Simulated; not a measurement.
A run for the program: R-wB97X-V/def2-TZVPPD on H2S (SMILES S) with ghost functions. Files ending in .json are basis or fitting sets from the Basis Set Exchange.

Input:
```yaml
crystal:
  periodic: [false, false, false]
  atoms:
    - {symbol: S, position_ang: [-0.90400148, 0.61446653, 2.90848150]}
    - {symbol: H, position_ang: [0.38999690, 0.37991787, 3.18275159]}
    - {symbol: H, position_ang: [-1.21855490, -0.69004383, 2.97155344]}
basis:
  gaussian:
    orbitals: def2-TZVPPD.json
    ghost_atoms:
      - {symbol: Cl, position_ang: [-0.23466976, 0.31584645, -0.70187454]}
      - {symbol: H, position_ang: [-0.51165338, 0.48619689, 0.55671537]}
hamiltonian:
  xc: {name: wB97X-V}
scf: {lower_state_search: off}
```

Program output:

```
WARN dft: RAYON_NUM_THREADS=1 ignored (pool sized by the plan → 1); use --threads N
Functional definition: wB97X-V
these checks for a lower state are left out or cut short: stability, starts, cluster_reference, orbital_swaps, neighbouring_geometries, increment
integrals: 0.09 GiB planned
832 factors; their error is unknown
integrals: 0.12 GiB planned
187 factors; integrals over basis functions are off by at most 6.8e-5 eV
mean field: 0.63 GiB planned
mean field evaluation 1: about -10866.2949 eV, gradient 1.0e1 eV
mean field evaluation 2: about -10866.5990 eV, gradient 6.5e0 eV
mean field evaluation 4: about -10866.6789 eV, gradient 2.2e-1 eV
mean field evaluation 8: about -10866.6948 eV, gradient 1.4e-2 eV
mean field evaluation 16: about -10866.6948 eV, gradient 2.9e-6 eV
mean field -10866.69476914 eV, -399.3436670555 hartree, gradient 2.9e-6 eV, S^2 0.000000; 0 other end points of the search recorded, 0 dependent functions left out
reference -10866.69476651 eV, -399.3436669590 hartree; 9, 9 occupied and 144, 144 virtual orbitals, 832 factors
Total energy: -10866.69476651 eV, -399.3436669590 hartree
Checks for a lower state left out: stability, starts, cluster_reference, orbital_swaps, neighbouring_geometries, increment
```

The run converged.

Cost: very roughly 4 core-seconds.
